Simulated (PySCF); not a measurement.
C3H8S, SMILES CCCS, point group C1.

Level: B3LYP/pcSseg-1 in PySCF (density fitting, grid level 2); geometry and Hessian at that level, cubic constants and property derivatives from steps of ±0.6 along each species' dimensionless normal coordinates, second-order vibrational perturbation theory. The parent has the commonest isotopes.

Equilibrium geometry (Å):

```csv
atom,x,y,z
C1,-1.5011,0.0536,-0.3950
C2,-0.1110,0.5360,0.0292
C3,0.7015,-0.5574,0.7208
S4,2.3541,-0.0235,1.3358
H5,-1.4393,-0.7894,-1.0943
H6,-2.0910,-0.2749,0.4695
H7,-2.0602,0.8546,-0.8914
H8,-0.1988,1.3966,0.7033
H9,0.4402,0.8927,-0.8512
H10,0.1846,-0.9103,1.6204
H11,0.8294,-1.4275,0.0678
H12,2.8965,0.2467,0.1244
```

Task: Give the equilibrium and ground-state rotational constants (MHz) of parent; ²H at 5.

Result: 
```csv
species,Ae,Be,Ce,A0,B0,C0,Δ0 (u Å²),harmonic ZPE (cm⁻¹)
parent,24089,2297.2,2208.1,23793,2277,2188.7,-12.288,22568
²H at 5,22780,2214.8,2134.7,22506,2195.5,2116.3,-13.835,21876
```

Δ0 = Ic − Ia − Ib from the ground-state constants.

Task: How is the parent's vibrational correction B0 − Be made up?

Result: 
```tsv
axis	harmonic	Coriolis	cubic	total (MHz)
a	51.4	-193	-154	-296
b	1.77	-1.51	-20.5	-20.2
c	1.33	-0.978	-19.7	-19.4
```

Task: And its quartic centrifugal distortion constants from the harmonic force field?

Result: Asymmetric top, A reduction, Ir representation: ΔJ = 0.35 kHz, ΔJK = -1.88 kHz, ΔK = 59 kHz, δJ = 0.0218 kHz, δK = 0.728 kHz.

A mode lies under 250 cm⁻¹, where this perturbation treatment is rough. Internal rotors are held in one well.

Run time: the PySCF run behind this (12 atoms in its input) needed 24 min (wall time) on one thread of Arm Neoverse V2, with a peak memory of 0.65 GiB. The host was shared with other jobs, which can slow a run.
